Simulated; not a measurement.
Harmonic frequencies (cm⁻¹) at PBE0-D4/def2-TZVP from the program: 215, 308, 373, 386, 548, 565, 581, 840, 939, 989, 1116, 1182, 1283, 1381, 1474, 1476, 1479, 3089, 3180, 3183, 3823.

Each molecule was computed in one conformer, which needn't be the lowest.

Problem. Which molecule is it?
A. `CC(F)=C=N`
B. `OC(F)CF`
C. `CC(O)(F)F`
D. `COC(F)F`

Solution. C.

Wall-clock times of runs on species here: PBE0-D4/def2-TZVP vibrational analysis (4 runs), 47 s to 2.6 min each. They ran on 2 threads of various AMD EPYC and Arm Neoverse processors, plus one NVIDIA H100 GPU for one of the runs. Shared hosts and GPUs; development build.
